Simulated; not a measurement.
System: bcc K. Method: HSE06 (PAW).

A relaxed, unreconstructed slab of the (100) face has 4 atoms, two equal faces of 28.609 Å² each and an energy of -6154.2172 eV. A bulk cell of 2 atoms with the same orientation and in-plane k mesh has -3077.3164 eV. Energies are extrapolated to zero smearing.

Numerical settings: plane-wave cutoff 500 eV, 6×6×1 k mesh (along the axes of the cell as run), Fermi–Dirac smearing 0.1 eV, scalar-relativistic PAW data made under PBE.

Worked out: γ = (E_slab − N E_bulk per atom)/2A = [-6154.2172 − 4 × (-3077.3164/2)]/(2 × 28.609) = 0.0073 eV/Å². With 16.022 J/m² per eV/Å² this is 0.12 J/m², or 0.21 eV per surface cell and face.

Note: exact exchange on metals is sensitive to the k mesh and can open a false gap; the run warned that its exchange threshold was loose for the stress.
